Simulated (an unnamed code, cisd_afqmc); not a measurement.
Species: P₂, charge 0, singlet. P2 (phosphanylidynephosphane, SMILES P#P).
B3LYP-D3(BJ)/def2-TZVP minimum from the unnamed code:
```xyz
2

P      0.0000     0.0000    -0.9447
P      0.0000     0.0000     0.9447
```
Charge 0, spin multiplicity 1.

Atomisation energy term by term, kcal/mol (programs: unnamed code, cisd_afqmc). UHF or UKS for unpaired electrons; spin-orbit terms are left out. Correlated methods leave the cores frozen. Rows without X2C or -DK are non-relativistic. AFQMC/CISD: phaseless, guided by CISD from CCSD amplitudes; bars are statistical, one sigma. Outlying blocks are dropped, and bars are widened where a walk drifts. Over all cases where full CI ran beside it in this data, AFQMC minus full CI had a median of +0.1 mEh and passed +0.4 mEh in a tenth of the cases. CBS(X,Y): correlation extrapolated as X^-3, Hartree-Fock from the larger set (Q,5: extrapolated as (X+1)exp(-9√X)). A bracket is a step between two methods taken in the basis named. 'core' is core correlation in cc-pwCVTZ (1s frozen past Ne), 'X2C' scalar relativity in cc-pVTZ-DK, both at CCSD(T). The restricted determinant of P2 (P#P, singlet) is unstable towards broken spin symmetry in at least one set run.

```tsv
term	basis	kcal/mol
Hartree-Fock	CBS(cc-pV(Q+d)Z,cc-pV(5+d)Z)	38.74
CCSD correlation	CBS(cc-pV(Q+d)Z,cc-pV(5+d)Z)	67.61
(T)	CBS(cc-pV(Q+d)Z,cc-pV(5+d)Z)	9.54
CCSDT(Q) - CCSD(T)	cc-pV(5+d)Z	0.68
CCSDTQ - CCSDT(Q)	cc-pV(D+d)Z	-0.10
core correlation	cc-pwCVTZ	0.91
scalar relativity	X2C, cc-pVTZ-DK	-0.24
minus zero-point energy	B3LYP-D3(BJ)/def2-TZVP, harmonic	-1.16
sum: D0		116.0
```

The step beyond CCSD(T) by other levels: CCSDTQ in cc-pV(D+d)Z 0.83; AFQMC/CISD in cc-pV(D+d)Z 0.54 ± 0.33; CCSDT(Q) in cc-pV(D+d)Z 0.93; AFQMC/CISD in cc-pV(T+d)Z 0.45 ± 0.27; CCSDT(Q) in cc-pV(T+d)Z 0.68; AFQMC/CISD in cc-pV(Q+d)Z -0.02 ± 0.57; CCSDT(Q) in cc-pV(Q+d)Z 0.69 kcal/mol.
